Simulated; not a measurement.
# CH6SSi (built from SMILES C[SiH2]S): search for a transition state

Wanted: the transition state of a 1,1-elimination (form S2–H3 and break Si1–S2, Si1–H3). The guess is relaxed with those distances held, a saddle search follows, and vibrations and two downhill relaxations check it.

Method: PBE0-D4, def2-SVP first, then def2-TZVP; program: unnamed code, Gaussian basis.

90 further runs of the same task are left out: 90 set aside as unsound or not needed.

## Step 1: Starting geometry

The guess: 9 atoms, charge 0, spin multiplicity 1.

Atoms are counted from 1 here; the program's logs count them from 0.

Bond lengths: Si1–H4 1.461 Å, Si1–C5 1.889 Å, S2–H6 1.325 Å, C5–H7 1.090 Å, C5–H8 1.088 Å, C5–H9 1.087 Å. Angles: H4–Si1–C5 112.4°, Si1–C5–H7 111.9°, Si1–C5–H8 111.2°, Si1–C5–H9 110.2°, H7–C5–H8 108.0°, H7–C5–H9 107.7°, H8–C5–H9 107.7°.

Geometry (Å):

```xyz
9
charge 0, multiplicity 1
Si   -0.7451   -0.3629    0.1354
S     1.4907   -1.5322    0.0203
H    -0.0422   -1.7451   -0.9003
H    -0.9918   -0.5275    1.5655
C    -0.2762    1.4109   -0.3155
H     1.0946   -2.5719    0.7401
H     0.2003    1.9287    0.5163
H    -1.1510    1.9854   -0.6122
H     0.4207    1.4146   -1.1496
```

Distances that are to change: S2–H3 1.80 Å, Si1–S2 2.53 Å, Si1–H3 1.86 Å.

## Step 2: Relaxing the guess with the reacting distances held

hold/in.yaml reads:

```yaml
crystal:
  periodic: [false, false, false]
  atoms:
    - {symbol: Si, position_ang: [-0.745100, -0.362900, 0.135400]}
    - {symbol: S, position_ang: [1.490700, -1.532200, 0.020300]}
    - {symbol: H, position_ang: [-0.042200, -1.745100, -0.900300]}
    - {symbol: H, position_ang: [-0.991800, -0.527500, 1.565500]}
    - {symbol: C, position_ang: [-0.276200, 1.410900, -0.315500]}
    - {symbol: H, position_ang: [1.094600, -2.571900, 0.740100]}
    - {symbol: H, position_ang: [0.200300, 1.928700, 0.516300]}
    - {symbol: H, position_ang: [-1.151000, 1.985400, -0.612200]}
    - {symbol: H, position_ang: [0.420700, 1.414600, -1.149600]}
basis:
  gaussian: {orbitals: def2-SVP}
hamiltonian: {xc: pbe0, dispersion: d4}
relax: {f_tol: 0.08, max_steps: 120, escape_saddle: false, constraints: [{distance: [1, 2]}, {distance: [0, 1]}, {distance: [0, 2]}]}
```

On the command line:

```sh
$ dft run in.yaml --threads 2 --pin off --events-out ev --progress --plain --max-ram 4352MiB
```

The runs that follow: A starting Hessian; Saddle search in the small basis; Saddle search in triple zeta; Vibrations at the point found; Relaxing after a step of 0.30 Å one way along the mode; Relaxing after a step of 0.30 Å the other way along the mode.

**Question.** What will these runs give? Wanted: imaginary mode; barrier from the start side; barrier from the end side; energy of the step; pairs that change; zero-point energy at the saddle.

As calculated:

| quantity | value |
| --- | --- |
| imaginary mode | 377i cm⁻¹ |
| barrier from the start side | 271.4 kJ/mol |
| barrier from the end side | 34.9 kJ/mol |
| energy of the step | +236.5 kJ/mol |
| pairs that change | S2–H3 formed, Si1–S2 loosened, Si1–H3 broken |
| zero-point energy at the saddle | 1.605 eV |

What this shows: The point has a single imaginary mode (377i cm⁻¹), as a transition state must. It joins the planned start and end. A bond meant to break is only loosened at the end: the products stay bound as an adduct. At PBE0-D4/def2-TZVP the electronic barrier is 271.4 kJ/mol, about 109 kT at 298 K, and the step runs 236.5 kJ/mol uphill. A step off the saddle overshot and began above it in energy, so the link to its end is likely but not proven.

Run times: 98 of the runs behind this (inputs of 3 to 9 atoms) took 0.2 to 88 s of wall time each (median 2.8 s), on 2 threads (processor not recorded). Among them: PBE0-D4/def2-TZVPP (5 runs, 3 to 9 atoms), 0.3 to 2.9 s each; PBE0-D4/def2-TZVP relaxation (2 runs, 3 to 6 atoms), 0.9 to 9.5 s each; PBE0-D4/def2-SVP (2 runs, 9 atoms), 13 to 48 s each; PBE0-D4/def2-TZVP (2 runs, 9 atoms), 34 to 47 s each; PBE0-D4/def2-TZVP vibrational analysis (5 runs, 3 to 9 atoms), 2 to 88 s each. This isn't a like-for-like benchmark. The program was a development build.
